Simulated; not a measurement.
CCl3, charge -1, singlet, geometry from GFN2-xTB (a gas-phase anion, which may not be bound at this level). Base run: BLYP/def2-SVP.

The input:
Input:
```yaml
crystal:
  periodic: [false, false, false]
  atoms:
    - {symbol: C, position_ang: [-0.01109338, -0.01005188, 0.65819826]}
    - {symbol: Cl, position_ang: [0.00076126, 1.66832402, -0.05198398]}
    - {symbol: Cl, position_ang: [1.44532711, -0.83228868, -0.06582593]}
    - {symbol: Cl, position_ang: [-1.44217306, -0.83248762, -0.11449536]}
basis:
  gaussian:
    orbitals: def2-SVP
hamiltonian:
  xc: blyp
total_charge: -1
```

Variants of this job, named by their change:

```
change                                                            ΔE vs base (eV)  <S^2>
----------------------------------------------------------------  ---------------  -----
base                                                                         0.00  0.000
charge = 0; multiplicity = 4; reference = restricted open-shell              7.15  3.750
charge = -1; multiplicity = 5                                               10.05  6.004
charge = 0; multiplicity = 2                                                 1.54  0.752
reference = unrestricted                                                     0.00  0.000
charge = 0; multiplicity = 4                                                 7.11  3.753
charge = -2; multiplicity = 2                                                8.68  0.751
charge = 0; multiplicity = 2; reference = restricted open-shell              1.56  0.750
charge = -1; multiplicity = 3                                                3.50  2.003
charge = -2; multiplicity = 2; reference = restricted open-shell             8.70  0.750
charge = 1; multiplicity = 1                                                11.22  0.000
```

All states are at the same geometry, so the differences are vertical. Another spin state of an ion may lie lower. Anions depend strongly on diffuse functions, and one that lies above the neutral species isn't bound at this level. A row whose <S^2> is well above S(S+1) is a mixture of spin states.
